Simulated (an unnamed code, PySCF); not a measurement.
Molecule: dialuminium oxide, Al2O, charge 0, multiplicity 1. SMILES: [Al][O][Al]
Coordinates optimised at B3LYP-D3(BJ)/def2-TZVP (unnamed code):
```
O
Al 1 1.7104
Al 1 1.7104 2 180.00
```


Quantity: enthalpy of formation at 298 K (from the atomisation energy, B3LYP-D3(BJ)/def2-TZVP harmonic zero-point and thermal terms from PySCF, and the atoms' enthalpies of formation in the G2/97 table; no spin-orbit terms, and no core term in the frozen-core levels), in eV. Correlated levels leave the core frozen unless marked. UHF or UKS for open shells. No spin-orbit coupling. No relativistic terms. The coupled-cluster limit lacks core correlation, which all-electron functionals hold. Basis-set limits of correlation are two-point, X^-3; Hartree-Fock from the larger set. [CCSD(T)-MP2]/basis is that difference in the basis named.

```json
[
 {"level": "HF-D3(BJ)/def2-TZVPD", "program": "PySCF + dftd3", "enthalpy of formation at 298 K (eV)": "1.13"},
 {"level": "SVWN5/def2-TZVPD", "program": "unnamed code", "enthalpy of formation at 298 K (eV)": "-3.01"},
 {"level": "PBE/def2-TZVPD", "program": "unnamed code", "enthalpy of formation at 298 K (eV)": "-1.52"},
 {"level": "BP86-D3(BJ)/def2-TZVPD", "program": "PySCF + dftd3", "enthalpy of formation at 298 K (eV)": "-1.70"},
 {"level": "M06-L/def2-TZVPD", "program": "PySCF", "enthalpy of formation at 298 K (eV)": "-1.45"},
 {"level": "B3LYP/def2-TZVPD", "program": "unnamed code", "enthalpy of formation at 298 K (eV)": "-1.26"},
 {"level": "HSE06/def2-TZVPD", "program": "unnamed code", "enthalpy of formation at 298 K (eV)": "-1.13"},
 {"level": "B2GP-PLYP-D4/def2-TZVPD", "program": "unnamed code + dftd4", "enthalpy of formation at 298 K (eV)": "-1.44"},
 {"level": "B2PLYP-D4/def2-TZVPD", "program": "unnamed code + dftd4", "enthalpy of formation at 298 K (eV)": "-1.48"},
 {"level": "MP2/STO-3G", "program": "unnamed code", "enthalpy of formation at 298 K (eV)": "-1.71"},
 {"level": "MP2/cc-pV(Q+d)Z", "program": "unnamed code", "enthalpy of formation at 298 K (eV)": "-2.01"},
 {"level": "RI-MP2/aug-cc-pV(T+d)Z", "program": "unnamed code", "enthalpy of formation at 298 K (eV)": "-1.88"},
 {"level": "SCS-MP2/cc-pV(T+d)Z", "program": "unnamed code", "enthalpy of formation at 298 K (eV)": "-1.49"},
 {"level": "CCSD/6-31G*", "program": "unnamed code", "enthalpy of formation at 298 K (eV)": "-0.43"},
 {"level": "CCSD/aug-cc-pV(D+d)Z", "program": "unnamed code", "enthalpy of formation at 298 K (eV)": "-0.45"},
 {"level": "CCSD/cc-pV(D+d)Z", "program": "unnamed code", "enthalpy of formation at 298 K (eV)": "-0.23"},
 {"level": "CCSD/cc-pV(Q+d)Z", "program": "unnamed code", "enthalpy of formation at 298 K (eV)": "-1.17"},
 {"level": "CCSD(T) with core electrons (1s frozen past Ne)/cc-pwCVTZ", "program": "unnamed code", "enthalpy of formation at 298 K (eV)": "-1.27"},
 {"level": "RI-MP2/CBS(aug-cc-pV(T+d)Z,aug-cc-pV(Q+d)Z)+[CCSD(T)-MP2]/aug-cc-pV(D+d)Z", "program": "unnamed code", "enthalpy of formation at 298 K (eV)": "-1.58"},
 {"level": "RI-MP2/CBS(cc-pV(T+d)Z,cc-pV(Q+d)Z)+[CCSD(T)-MP2]/cc-pV(Q+d)Z", "program": "unnamed code", "enthalpy of formation at 298 K (eV)": "-1.60"},
 {"level": "CCSD(T)/CBS(aug-cc-pV(T+d)Z,aug-cc-pV(Q+d)Z)", "program": "unnamed code", "enthalpy of formation at 298 K (eV)": "-1.63"}
]
```
